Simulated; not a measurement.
Input (B3LYP-D3(BJ)/def2-TZVP):

Input:
```yaml
crystal:
  periodic: [false, false, false]
  atoms:
    - {symbol: C, position_ang: [-1.15559028, -0.05552932, -0.02338064]}
    - {symbol: C, position_ang: [0.24068833, -0.01812142, -0.00069191]}
    - {symbol: N, position_ang: [1.44180231, 0.04494495, 0.01656355]}
    - {symbol: H, position_ang: [-1.59437009, -0.78571219, -0.69282040]}
    - {symbol: H, position_ang: [-1.53575388, -0.07654242, 1.03436946]}
    - {symbol: H, position_ang: [-1.47492614, 1.02979247, -0.18824261]}
basis:
  gaussian:
    orbitals: def2-TZVP
hamiltonian:
  xc: b3lyp
  dispersion: d3bj
total_charge: 1
magnetization: {spin_polarized: true, initial_magnetization: 1}
relax: {f_tol: 0.002, max_steps: 150}
```

Output:

```
Functional definition: B3LYP
integrals: 0.02 GiB planned
647 factors; their error is unknown
mean field: 0.35 GiB planned
mean field evaluation 1: about -3594.6820 eV, gradient 4.1e1 eV
mean field evaluation 2: about -3595.5878 eV, gradient 3.7e1 eV
mean field evaluation 4: about -3601.8811 eV, gradient 3.2e0 eV
mean field evaluation 8: about -3601.9235 eV, gradient 3.0e-1 eV
mean field evaluation 16: about -3601.9238 eV, gradient 1.2e-3 eV
mean field evaluation 32: about -3601.6853 eV, gradient 3.8e0 eV
mean field -3601.92379253 eV, -132.3682579038 hartree, gradient 1.9e-5 eV, S^2 0.754949; 4 other end points of the search recorded, 0 dependent functions left out
the calculation of the forces begins
reference -3601.92399350 eV, -132.3682652894 hartree; 11, 10 occupied and 100, 101 virtual orbitals, 647 factors
relax step   1: F+E_penalty+E_count = -3602.05378529 eV  Δ(F+E_penalty+E_count) = +0.000e0 eV  max|allowed force component| = 9.413e-1 eV/Å  Δτ_max = 0.0000 Å  (99 SCF iters, accepted)
these checks for a lower state are left out or cut short: starts, cluster_reference, orbital_swaps, neighbouring_geometries, increment
integrals: 0.02 GiB planned
647 factors; their error is unknown
mean field: 0.35 GiB planned
mean field -3601.94841725 eV, -132.3691628457 hartree, gradient 1.3e-5 eV, S^2 0.754434; 0 other end points of the search recorded, 0 dependent functions left out
the calculation of the forces begins
reference -3601.94861832 eV, -132.3691702348 hartree; 11, 10 occupied and 100, 101 virtual orbitals, 647 factors
relax step   2: F+E_penalty+E_count = -3602.07846295 eV  Δ(F+E_penalty+E_count) = -2.468e-2 eV  max|allowed force component| = 5.085e-1 eV/Å  Δτ_max = 0.0291 Å  (61 SCF iters, accepted)
these checks for a lower state are left out or cut short: starts, cluster_reference, orbital_swaps, neighbouring_geometries, increment
integrals: 0.02 GiB planned
647 factors; their error is unknown
mean field: 0.35 GiB planned
mean field evaluation 64: about -3601.9570 eV, gradient 2.3e-5 eV
mean field -3601.95697094 eV, -132.3694771880 hartree, gradient 5.5e-6 eV, S^2 0.753997; 0 other end points of the search recorded, 0 dependent functions left out
the calculation of the forces begins
reference -3601.95717199 eV, -132.3694845765 hartree; 11, 10 occupied and 100, 101 virtual orbitals, 647 factors
relax step   3: F+E_penalty+E_count = -3602.08696135 eV  Δ(F+E_penalty+E_count) = -8.498e-3 eV  max|allowed force component| = 6.632e-2 eV/Å  Δτ_max = 0.0254 Å  (63 SCF iters, accepted)
these checks for a lower state are left out or cut short: starts, cluster_reference, orbital_swaps, neighbouring_geometries, increment
integrals: 0.02 GiB planned
647 factors; their error is unknown
mean field: 0.35 GiB planned
mean field -3601.95721845 eV, -132.3694862836 hartree, gradient 2.4e-6 eV, S^2 0.753983; 0 other end points of the search recorded, 0 dependent functions left out
the calculation of the forces begins
reference -3601.95741959 eV, -132.3694936757 hartree; 11, 10 occupied and 100, 101 virtual orbitals, 647 factors
relax step   4: F+E_penalty+E_count = -3602.08719089 eV  Δ(F+E_penalty+E_count) = -2.295e-4 eV  max|allowed force component| = 3.364e-2 eV/Å  Δτ_max = 0.0066 Å  (61 SCF iters, accepted)
these checks for a lower state are left out or cut short: starts, cluster_reference, orbital_swaps, neighbouring_geometries, increment
integrals: 0.02 GiB planned
647 factors; their error is unknown
mean field: 0.35 GiB planned
mean field -3601.95729732 eV, -132.3694891821 hartree, gradient 3.4e-6 eV, S^2 0.753984; 0 other end points of the search recorded, 0 dependent functions left out
the calculation of the forces begins
reference -3601.95749844 eV, -132.3694965731 hartree; 11, 10 occupied and 100, 101 virtual orbitals, 647 factors
relax step   5: F+E_penalty+E_count = -3602.08727279 eV  Δ(F+E_penalty+E_count) = -8.190e-5 eV  max|allowed force component| = 1.945e-2 eV/Å  Δτ_max = 0.0017 Å  (61 SCF iters, accepted)
these checks for a lower state are left out or cut short: starts, cluster_reference, orbital_swaps, neighbouring_geometries, increment
integrals: 0.02 GiB planned
647 factors; their error is unknown
mean field: 0.35 GiB planned
mean field evaluation 96: about -3601.9567 eV, gradient 8.8e-1 eV
mean field -3601.95740938 eV, -132.3694933002 hartree, gradient 4.4e-6 eV, S^2 0.753978; 0 other end points of the search recorded, 0 dependent functions left out
the calculation of the forces begins
reference -3601.95761046 eV, -132.3695006899 hartree; 11, 10 occupied and 100, 101 virtual orbitals, 647 factors
relax step   6: F+E_penalty+E_count = -3602.08737229 eV  Δ(F+E_penalty+E_count) = -9.950e-5 eV  max|allowed force component| = 1.018e-2 eV/Å  Δτ_max = 0.0108 Å  (62 SCF iters, accepted)
these checks for a lower state are left out or cut short: starts, cluster_reference, orbital_swaps, neighbouring_geometries, increment
integrals: 0.02 GiB planned
647 factors; their error is unknown
mean field: 0.35 GiB planned
mean field -3601.95733501 eV, -132.3694905672 hartree, gradient 7.6e-6 eV, S^2 0.754030; 0 other end points of the search recorded, 0 dependent functions left out
the calculation of the forces begins
reference -3601.95753608 eV, -132.3694979564 hartree; 11, 10 occupied and 100, 101 virtual orbitals, 647 factors
relax step   7: F+E_penalty+E_count = -3602.08728776 eV  Δ(F+E_penalty+E_count) = +8.452e-5 eV  max|allowed force component| = 3.717e-2 eV/Å  Δτ_max = 0.0052 Å  (62 SCF iters, rejected (line search))
these checks for a lower state are left out or cut short: starts, cluster_reference, orbital_swaps, neighbouring_geometries, increment
integrals: 0.02 GiB planned
647 factors; their error is unknown
mean field: 0.35 GiB planned
mean field evaluation 128: about -3601.9574 eV, gradient 4.2e-3 eV
mean field -3601.95741986 eV, -132.3694936853 hartree, gradient 4.8e-6 eV, S^2 0.753984; 0 other end points of the search recorded, 0 dependent functions left out
the calculation of the forces begins
reference -3601.95762093 eV, -132.3695010746 hartree; 11, 10 occupied and 100, 101 virtual orbitals, 647 factors
relax step   8: F+E_penalty+E_count = -3602.08738666 eV  Δ(F+E_penalty+E_count) = -1.437e-5 eV  max|allowed force component| = 3.195e-3 eV/Å  Δτ_max = 0.0018 Å  (60 SCF iters, accepted)
these checks for a lower state are left out or cut short: starts, cluster_reference, orbital_swaps, neighbouring_geometries, increment
integrals: 0.02 GiB planned
647 factors; their error is unknown
mean field: 0.35 GiB planned
mean field -3601.95742276 eV, -132.3694937920 hartree, gradient 2.8e-6 eV, S^2 0.753983; 0 other end points of the search recorded, 0 dependent functions left out
the calculation of the forces begins
reference -3601.95762384 eV, -132.3695011814 hartree; 11, 10 occupied and 100, 101 virtual orbitals, 647 factors
relax step   9: F+E_penalty+E_count = -3602.08738453 eV  Δ(F+E_penalty+E_count) = +2.127e-6 eV  max|allowed force component| = 8.879e-3 eV/Å  Δτ_max = 0.0006 Å  (61 SCF iters, rejected (line search))
these checks for a lower state are left out or cut short: starts, cluster_reference, orbital_swaps, neighbouring_geometries, increment
integrals: 0.02 GiB planned
647 factors; their error is unknown
mean field: 0.35 GiB planned
mean field evaluation 160: about -3601.9574 eV, gradient 2.9e-6 eV
mean field -3601.95742190 eV, -132.3694937606 hartree, gradient 2.9e-6 eV, S^2 0.753985; 0 other end points of the search recorded, 0 dependent functions left out
the calculation of the forces begins
reference -3601.95762298 eV, -132.3695011498 hartree; 11, 10 occupied and 100, 101 virtual orbitals, 647 factors
relax step  10: F+E_penalty+E_count = -3602.08738791 eV  Δ(F+E_penalty+E_count) = -1.258e-6 eV  max|allowed force component| = 1.012e-3 eV/Å  Δτ_max = 0.0003 Å  (60 SCF iters, accepted)
integrals: 0.02 GiB planned
647 factors; their error is unknown
mean field: 0.35 GiB planned
mean field evaluation 192: about -3601.9574 eV, gradient 1.6e-4 eV
mean field -3601.95742190 eV, -132.3694937606 hartree, gradient 2.4e-6 eV, S^2 0.753985; 5 other end points of the search recorded, 0 dependent functions left out
the calculation of the forces begins
reference -3601.95762298 eV, -132.3695011498 hartree; 11, 10 occupied and 100, 101 virtual orbitals, 647 factors
Total energy: -3602.08758898 eV, -132.3742773125 hartree
Atom 0 at    -1.154748    -0.013672    -0.007786 Å, force    -0.001012     0.000972     0.000433 eV/Å
Atom 1 at     0.241739    -0.005358     0.001459 Å, force     0.000786    -0.000438    -0.000560 eV/Å
Atom 2 at     1.443692     0.016754     0.021537 Å, force    -0.000033     0.000125     0.000521 eV/Å
Atom 3 at    -1.582936    -0.760472    -0.678314 Å, force    -0.000175    -0.000359     0.000047 eV/Å
Atom 4 at    -1.515381    -0.119311     1.043750 Å, force     0.000536    -0.000438    -0.000201 eV/Å
Atom 5 at    -1.510515     1.020890    -0.234849 Å, force    -0.000101     0.000139    -0.000241 eV/Å
Dipole moment:    -0.689076     0.041831     0.035236 e Å
```
